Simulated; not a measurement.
## Relaxing In3Se

Level of theory: DFT PBE, scalar-relativistic, plane waves, PAW. Cutoff 420 eV, Γ-centred k mesh, Gaussian smearing, no spin polarisation in the final step.

The start puts In3Se on the anti-BiF3 (D0_3) structure type (Fm-3m, No. 225), with Se in place of Bi, In in place of F, at a guessed volume.

```xyz
4
Lattice="0.0000 3.8996 3.8996 3.8996 0.0000 3.8996 3.8996 3.8996 0.0000" Properties=species:S:1:pos:R:3 pbc="T T T"
In    3.8996    3.8996    3.8996
In    1.9498    1.9498    1.9498
In    5.8494    5.8494    5.8494
Se    0.0000    0.0000    0.0000
```

Cell and atoms relax at zero pressure; the relaxation can't lower the symmetry of the start.

Formation energies are uncorrected and refer to the elements' standard structures at the same level.

(1) What does it relax into?

(2) What are its volume, energy, density and gap?

Answers

(1) It keeps Fm-3m (No. 225). The result has the BiF3 (D0_3) structure. Conventional cell: a = 7.586 Å. In on Wyckoff site b (1 atom of the primitive cell) is coordinated by 8 In at 3.28 Å and 6 Se at 3.79 Å; around In on Wyckoff site c (2 atoms of the primitive cell) lie 4 In at 3.28 Å, 4 Se at 3.28 Å and 6 In at 3.79 Å; Se has 8 In at 3.28 Å and 6 In at 3.79 Å.

```cif
data_structure
_symmetry_space_group_name_H-M 'Fm-3m'
_symmetry_Int_Tables_number 225
_cell_length_a 7.5857
_cell_length_b 7.5857
_cell_length_c 7.5857
_cell_angle_alpha 90.000
_cell_angle_beta 90.000
_cell_angle_gamma 90.000
_cell_volume 436.51
loop_
_atom_site_label
_atom_site_type_symbol
_atom_site_symmetry_multiplicity
_atom_site_Wyckoff_symbol
_atom_site_fract_x
_atom_site_fract_y
_atom_site_fract_z
_atom_site_occupancy
In1 In 4 b 0.50000 0.00000 0.00000 1
In2 In 8 c 0.25000 0.75000 0.75000 1
Se1 Se 4 a 0.00000 0.00000 0.00000 1
```

(2) The volume per atom is 27.28 Å³ and the density is 6.44 g/cm³. The energy over the elements is -0.01 eV/atom and the gap on the 10×10×10 mesh is 0 eV (a metal).

The final run used a 10×10×10 mesh on its 4-atom cell and 0.10 eV smearing. For metals, differences of a few meV/atom aren't resolved. A structure relaxed within its symmetry needn't be a true minimum.

Cost: 3 runs of about 1.2 core-minutes in all, on Intel Xeon Platinum 8375C (Ice Lake) (shared hosts).